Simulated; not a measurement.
Input file:

```yaml
crystal:
  periodic: [false, false, false]
  atoms:
    - {symbol: F, position_ang: [0.000000, 0.363379, 1.250957]}
    - {symbol: N, position_ang: [0.000000, 0.458595, -1.488424]}
    - {symbol: Si, position_ang: [0.000000, -0.474516, -0.103907]}
basis:
  gaussian: {orbitals: cc-pVDZ}
magnetization: {spin_polarized: false, initial_magnetization: 2}
correlation: {active_space: {window: {electrons: 2, orbitals: 6}, states: [{multiplicity: 3, weights: [0.5, 0.5]}]}}
scf: {lower_state_search: light}
output: {forces: true}
```

```sh
$ dft run in.yaml --threads 1 --pin off --events-out ev --progress --plain --max-ram 2393MiB
```

Log:

```
830 factors; integrals over basis functions are off by at most 1.2e-7 eV
mean field evaluation 1: about -12045.2093 eV, gradient 2.8e1 eV
mean field evaluation 2: about -12045.2567 eV, gradient 2.8e1 eV
mean field evaluation 4: about -12047.2845 eV, gradient 4.9e0 eV
mean field evaluation 8: about -12047.3722 eV, gradient 3.0e-1 eV
mean field evaluation 16: about -12047.3318 eV, gradient 2.6e0 eV
mean field evaluation 32: about -12047.7167 eV, gradient 1.4e0 eV
mean field evaluation 64: about -12047.4321 eV, gradient 7.4e-5 eV
mean field evaluation 96: about -12042.9557 eV, gradient 5.7e-1 eV
mean field evaluation 128: about -12043.0157 eV, gradient 2.7e1 eV
mean field evaluation 160: about -12047.4321 eV, gradient 7.9e-3 eV
mean field evaluation 192: about -12047.7772 eV, gradient 3.8e0 eV
mean field -12048.00134822 eV, -442.7558831184 hartree, gradient 4.6e-6 eV, S^2 2.000000; 14 other end points of the search recorded, 0 dependent functions left out
reference -12048.00134822 eV, -442.7558831184 hartree; 16, 14 occupied and 30, 32 virtual orbitals, 830 factors
state -12047.42629386 eV, -442.7347502604 hartree
state -12043.39714459 eV, -442.5866817561 hartree
the calculation of the forces begins
Total energy: -12045.41171923 eV, -442.6607160083 hartree
Atom 0 at     0.000000     0.363379     1.250957 Å, force     0.000000     0.556915     1.570565 eV/Å
Atom 1 at     0.000000     0.458595    -1.488424 Å, force    -0.000000     1.314916    -2.552695 eV/Å
Atom 2 at     0.000000    -0.474516    -0.103907 Å, force     0.000000    -1.871831     0.982131 eV/Å
Dipole moment:    -0.000000    -0.245347     0.130000 e Å
```

The total printed last is the weighted mean of the 2 states, 2.015 eV above the lowest of them, and is no single state's energy. Before any correction even the lowest state lies above the reference determinant, by 0.58 eV, so the averaged orbitals or the space serve it badly.

Forces (eV/Å):
```
F    0.000  0.557  1.571
N    0.000  1.315 -2.553
Si   0.000 -1.872  0.982
```

Ran on 1 thread of Arm Neoverse V1, shared host: 7.5 s wall, 0.12 GiB peak host memory.
